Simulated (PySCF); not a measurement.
C₄H₈F (doublet state).
Cartesian coordinates in Å at the GFN2-xTB level; atoms count from 1:
```xyz
13
C4H8F angstrom
C     -1.6826   -0.1829    0.6278
C     -0.1912   -0.4597    0.5086
C      0.5007    0.5816   -0.4060
C      1.9376    0.3214   -0.5757
F      2.2916   -0.6555   -1.4381
H     -2.1510   -0.9191    1.2768
H     -1.8564    0.8057    1.0470
H     -2.1621   -0.2322   -0.3472
H     -0.0302   -1.4548    0.0909
H      0.2723   -0.4280    1.4963
H      0.3686    1.5741    0.0285
H      0.0126    0.5525   -1.3831
H      2.6857    0.4973    0.1780
```

The hyperfine couplings belong to this conformer and change with its torsions.

The species is `CCC[CH]F` [radical].

Level of theory: UKS B3LYP, pcH-1 on C F H, non-relativistic, mean-field spin-orbit, GIAO in PySCF 2.14.0. Geometry: GFN2-xTB, one conformer, isolated molecule. A GFN2-xTB geometry isn't a minimum of the functional, and hyperfine couplings can be far from their values at a DFT geometry. Stability of the SCF solution: not tested.

Largest spin populations (Mulliken): C4 (+0.95), F5 (+0.07) and C3 (-0.07). C4 is the only atom above +0.15. The positive populations add up to 1.11 and the negative ones to -0.11, together 2S = 1. The angles at C4 add up to 354.5°, so it is nearly planar; its axial dipolar tensor and the negative coupling of its proton fit spin in a p orbital normal to that plane.

Problem. List the C–H protons on four-coordinate carbons next to a three-coordinate spin centre, with their couplings and θ (C–H bond against the normal to the plane of the centre's neighbours, projected along the bond that joins the two).

Solution. 
| β H | on | centre | θ (°) | cos²θ | a (G) |
| --- | --- | --- | --- | --- | --- |
| H11 | C3 | C4 | 59 | 0.26 | +8.42 |
| H12 | C3 | C4 | 60 | 0.25 | +11.89 |

Couplings in gauss use g_iso = 2.0037.

Run time: the PySCF run behind this (13 atoms in its input) needed 65 s of wall time on one thread of Intel Xeon at 2.5 GHz, with a peak memory of 0.73 GiB. The host was shared, so the time is rough.
